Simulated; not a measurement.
# AlNH2F (SMILES [NH2][Al][F]) at UCCSD(T)/def2-TZVP

Aim: the vertical doublet–quartet gap of AlNH2F at UCCSD(T)/def2-TZVP, from 2 runs. 

Program for the calculation: unnamed code.

43 further runs of the same task are left out: 43 set aside as unsound or not needed.

### Step 1. The molecule

The species is AlNH2F (5 atoms), meant as a doublet with charge 0. SMILES: `[NH2][Al][F]`. The shape is that of a PBE0-D4/def2-TZVP optimisation. This is one conformer, not always the lowest.

Bond lengths: N1–Al2 1.765 Å, Al2–F3 1.658 Å, N1–H4 1.007 Å, N1–H5 1.009 Å. Angles: N1–Al2–F3 117.4°, Al2–N1–H4 124.8°, Al2–N1–H5 124.2°, H4–N1–H5 111.0°.

### Step 2. The energy at UCCSD(T)/def2-TZVP

The input, job.yaml:

```yaml
basis:
  gaussian:
    orbitals: def2-TZVP
crystal:
  periodic: [false, false, false]
  atoms:
    - symbol: "N"
      position_ang: [-0.384700, 0.499000, -0.263800]
    - symbol: Al
      position_ang: [0.632000, -0.282800, 0.949500]
    - symbol: F
      position_ang: [1.228700, -1.786800, 0.590000]
    - symbol: H
      position_ang: [-0.804300, 1.408300, -0.162700]
    - symbol: H
      position_ang: [-0.621700, 0.088600, -1.154400]
magnetization:
  spin_polarized: true
  initial_magnetization: 1
correlation:
  method: ccsd_t
  frozen_orbitals: {Al: 5, F: 1, H: 0, "N": 1}
accuracy: high
scf:
  omitted_lower_state_checks: [cluster_reference, increment]
```

On the command line:

```console
dft run job.yaml --threads 1 --pin off --max-ram 2610MiB --events-out events.jsonl --progress --plain --runs-dir runs
```

Standard output:

```text
Warning: RAYON_NUM_THREADS=1 ignored (pool sized by the plan → 1); use --threads N
Functional definition: HF
  name "HF"
  exchange = exact_x
  correlation = 0
these checks for a lower state are left out or cut short: cluster_reference, increment
1848 factors; integrals over basis functions are off by at most 5.8e-9 eV
mean field evaluation 1: about -10802.0219 eV, gradient 3.3e1 eV
mean field evaluation 2: about -10802.0340 eV, gradient 3.3e1 eV
mean field evaluation 4: about -10806.4954 eV, gradient 2.4e0 eV
mean field evaluation 8: about -10806.6203 eV, gradient 2.1e-1 eV
mean field evaluation 16: about -10806.6210 eV, gradient 1.9e-8 eV
mean field -10806.62103034 eV, -397.1359978740 hartree, gradient 1.9e-8 eV, S^2 0.752133; 0 other end points of the search recorded, 0 dependent functions left out
7 core orbitals not correlated: weight in the atoms' cores, before any rotation towards them, 1.000 or more for the frozen orbitals, at most 0.000 for the correlated occupied ones
reference -10806.62103034 eV, -397.1359978740 hartree; 9, 8 occupied and 95, 96 virtual orbitals, 1848 factors
second order -14.05708405 eV of doubles, -0.00000000 eV of singles
cycle   1  -13.98881236 eV  change    6.8e-2 eV  update   7.9e-2
cycle   2  -14.26978099 eV  change   -2.8e-1 eV  update   2.5e-2
cycle   3  -14.35036069 eV  change   -8.1e-2 eV  update   1.4e-2
cycle   4  -14.34488328 eV  change    5.5e-3 eV  update   4.4e-3
cycle   5  -14.34128104 eV  change    3.6e-3 eV  update   1.9e-3
cycle   6  -14.34186830 eV  change   -5.9e-4 eV  update   6.7e-4
cycle   7  -14.34185453 eV  change    1.4e-5 eV  update   2.4e-4
cycle   8  -14.34183630 eV  change    1.8e-5 eV  update   8.1e-5
cycle   9  -14.34185540 eV  change   -1.9e-5 eV  update   3.5e-5
cycle  10  -14.34185004 eV  change    5.4e-6 eV  update   1.4e-5
cycle  11  -14.34184879 eV  change    1.2e-6 eV  update   6.1e-6
cycle  12  -14.34185344 eV  change   -4.6e-6 eV  update   2.9e-6
cycle  13  -14.34185404 eV  change   -6.1e-7 eV  update   1.2e-6
cycle  14  -14.34185454 eV  change   -4.9e-7 eV  update   4.7e-7
cycle  15  -14.34185494 eV  change   -4.0e-7 eV  update   1.7e-7
cycle  16  -14.34185493 eV  change    8.0e-9 eV  update   7.7e-8
cycle  17  -14.34185492 eV  change    9.4e-9 eV  update   3.9e-8
cycle  18  -14.34185493 eV  change   -1.5e-8 eV  update   2.3e-8
cycle  19  -14.34185489 eV  change    3.9e-8 eV  update   7.7e-8
cycle  20  -14.34185491 eV  change   -1.6e-8 eV  update   2.1e-8
cycle  21  -14.34185491 eV  change    3.7e-9 eV  update   6.8e-9
cycle  22  -14.34185491 eV  change  -5.0e-10 eV  update   3.1e-9
cycle  23  -14.34185491 eV  change  -7.2e-11 eV  update   1.0e-9
perturbative correction -0.46154688 eV, -0.0169615350 hartree
Total energy: -10821.42443212 eV, -397.6800128556 hartree
Checks for a lower state left out: cluster_reference, increment
```

Run time: 99 s. Hardware: 1 thread of Arm Neoverse V1, shared host; peak memory 1.8 GiB.

### Step 3. The quartet, same level

The input, molecule.yaml:

```yaml
crystal:
  periodic: [false, false, false]
  atoms:
    - {symbol: "N", position_ang: [-0.384700, 0.499000, -0.263800]}
    - {symbol: Al, position_ang: [0.632000, -0.282800, 0.949500]}
    - {symbol: F, position_ang: [1.228700, -1.786800, 0.590000]}
    - {symbol: H, position_ang: [-0.804300, 1.408300, -0.162700]}
    - {symbol: H, position_ang: [-0.621700, 0.088600, -1.154400]}
basis:
  gaussian: {orbitals: def2-TZVP}
total_charge: 0
magnetization: {spin_polarized: true, initial_magnetization: 3}
correlation: {method: ccsd_t, frozen_orbitals: {Al: 5, F: 1, H: 0, "N": 1}}
accuracy: high
scf: {omitted_lower_state_checks: [cluster_reference, increment]}
```

On the command line:

```console
dft run molecule.yaml --threads 1 --pin off --max-ram 2610MiB --events-out events.jsonl --progress --plain --runs-dir runs
```

Standard output:

```text
Warning: RAYON_NUM_THREADS=1 ignored (pool sized by the plan → 1); use --threads N
[... 4 set-up lines as earlier in the session ...]
these checks for a lower state are left out or cut short: cluster_reference, increment
1848 factors; integrals over basis functions are off by at most 5.8e-9 eV
mean field evaluation 1: about -10798.0329 eV, gradient 2.4e1 eV
mean field evaluation 2: about -10798.0477 eV, gradient 2.4e1 eV
mean field evaluation 4: about -10800.7990 eV, gradient 3.1e0 eV
mean field evaluation 8: about -10800.9543 eV, gradient 2.5e-1 eV
mean field evaluation 16: about -10801.2268 eV, gradient 1.8e0 eV
mean field evaluation 32: about -10798.6563 eV, gradient 2.2e-1 eV
mean field -10802.40559803 eV, -396.9810835941 hartree, gradient 2.8e-8 eV, S^2 3.759994; 2 other end points of the search recorded, 0 dependent functions left out
7 core orbitals not correlated: weight in the atoms' cores, before any rotation towards them, 1.000 or more for the frozen orbitals, at most 0.000 for the correlated occupied ones
reference -10802.40559803 eV, -396.9810835941 hartree; 10, 7 occupied and 94, 97 virtual orbitals, 1848 factors
second order -12.60112241 eV of doubles, -0.00000000 eV of singles
cycle   1  -12.82133085 eV  change   -2.2e-1 eV  update   7.4e-2
cycle   2  -13.08402525 eV  change   -2.6e-1 eV  update   2.5e-2
cycle   3  -13.17276441 eV  change   -8.9e-2 eV  update   1.5e-2
cycle   4  -13.16778890 eV  change    5.0e-3 eV  update   4.5e-3
cycle   5  -13.16541898 eV  change    2.4e-3 eV  update   2.7e-3
cycle   6  -13.16677553 eV  change   -1.4e-3 eV  update   1.0e-3
cycle   7  -13.16718969 eV  change   -4.1e-4 eV  update   6.9e-4
cycle   8  -13.16714123 eV  change    4.8e-5 eV  update   3.1e-4
cycle   9  -13.16718187 eV  change   -4.1e-5 eV  update   1.9e-4
cycle  10  -13.16716955 eV  change    1.2e-5 eV  update   7.2e-5
cycle  11  -13.16714956 eV  change    2.0e-5 eV  update   3.1e-5
cycle  12  -13.16716651 eV  change   -1.7e-5 eV  update   1.4e-5
cycle  13  -13.16716712 eV  change   -6.1e-7 eV  update   4.9e-6
cycle  14  -13.16716825 eV  change   -1.1e-6 eV  update   2.3e-6
cycle  15  -13.16717033 eV  change   -2.1e-6 eV  update   8.6e-7
cycle  16  -13.16717057 eV  change   -2.4e-7 eV  update   3.9e-7
cycle  17  -13.16717061 eV  change   -3.5e-8 eV  update   1.8e-7
cycle  18  -13.16717064 eV  change   -3.2e-8 eV  update   9.0e-8
cycle  19  -13.16717066 eV  change   -1.6e-8 eV  update   4.5e-8
cycle  20  -13.16717064 eV  change    1.3e-8 eV  update   2.3e-8
cycle  21  -13.16717042 eV  change    2.2e-7 eV  update   6.8e-8
cycle  22  -13.16717043 eV  change   -1.2e-8 eV  update   1.8e-8
cycle  23  -13.16717043 eV  change    1.7e-9 eV  update   7.9e-9
cycle  24  -13.16717043 eV  change   -1.2e-9 eV  update   3.6e-9
cycle  25  -13.16717043 eV  change  -4.6e-10 eV  update   1.9e-9
perturbative correction -0.37030298 eV, -0.0136083834 hartree
Total energy: -10815.94307144 eV, -397.4785765659 hartree
Checks for a lower state left out: cluster_reference, increment
```

Run time: 98 s. Hardware: 1 thread of Arm Neoverse V1, shared host; peak memory 1.8 GiB.

### Step 4. Results

At UCCSD(T)/def2-TZVP, 7 core orbitals frozen:

| quantity | value |
| --- | --- |
| doublet: total energy | -397.68001 Eh |
| doublet: correlation energy (7 core orbitals frozen) | -544.0 mEh |
| doublet: (T) correction | -16.96 mEh |
| doublet: ⟨S²⟩ of the reference determinant | 0.752 |
| doublet: T1 diagnostic | 0.014 |
| quartet: total energy | -397.47858 Eh |
| quartet: correlation energy (7 core orbitals frozen) | -497.5 mEh |
| quartet: (T) correction | -13.61 mEh |
| quartet: ⟨S²⟩ of the reference determinant | 3.760 |
| quartet: T1 diagnostic | 0.014 |
| vertical energy of the quartet above the doublet | 5.481 eV |

At this shape the quartet lies 5.48 eV (529 kJ/mol) above the doublet. The triples (doublet) make up 3.1 % of the correlation energy. The triples (quartet) make up 2.7 % of the correlation energy.
